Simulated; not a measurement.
C3H5NO can be A, `CC(O)C#N`, or B, `COC1=NC1`.

Calculated with an electronic-structure code (gas phase, PBE0-D4/def2-TZVP geometries, no zero-point term in ΔE). CCSD(T)/CBS is the MP2 limit (def2-TZVPP, def2-QZVPP) plus CCSD(T) − MP2 in def2-TZVPP, frozen cores. Functionals use def2-TZVPP. One conformer a species, not always the lowest.

Which is lower in electronic energy at CCSD(T)/CBS, and by how much? (An estimate is asked.)

The calculation gave: A, by 185.3 kJ/mol.

Give E(B) − E(A) in kJ/mol with BLYP-D4, CCSD(T)/def2-TZVPP, ωB97M-V, PBE-D4, CCSD/def2-TZVPP, HF/def2-TZVPP, LDA (SPW92). (Estimate.)

The program gave: BLYP-D4 167.1, CCSD(T)/def2-TZVPP 185.8, ωB97M-V 174.6, PBE-D4 149.2, CCSD/def2-TZVPP 190.3, HF/def2-TZVPP 199.6, LDA (SPW92) 135.3. None reverses the order clearly.

Does the order hold for the free energy at 298.15 K (harmonic terms from PBE0-D4)? (An estimate is asked.)

The calculation gave: Yes: G(B) − G(A) = +185.9 kJ/mol, for one conformer each.

Largest T1 diagnostic: 0.013.

In def2-TZVPP, CCSD(T) changes the Hartree–Fock value by −13.8 kJ/mol (the triples alone add −4.5 kJ/mol) and MP2 changes it by −11.1 kJ/mol. From BLYP to BHLYP (50 % exact exchange), in def2-TZVPP and without D4, E(B) − E(A) moves by +13.0 kJ/mol.

Wall-clock times of runs on species here (10 atoms): BLYP-D4/def2-TZVPP single point (2 runs), 2.6 to 2.8 s each; B97M-V/def2-TZVPP single point (2 runs), 12 to 13 s each; MP2/def2-QZVPP single point (2 runs), 30 s each; PBE0-D4/def2-TZVP vibrational analysis (2 runs), 3 min each. They ran on 2 threads of Arm Neoverse V1. The hosts were shared, and the program was a development build.
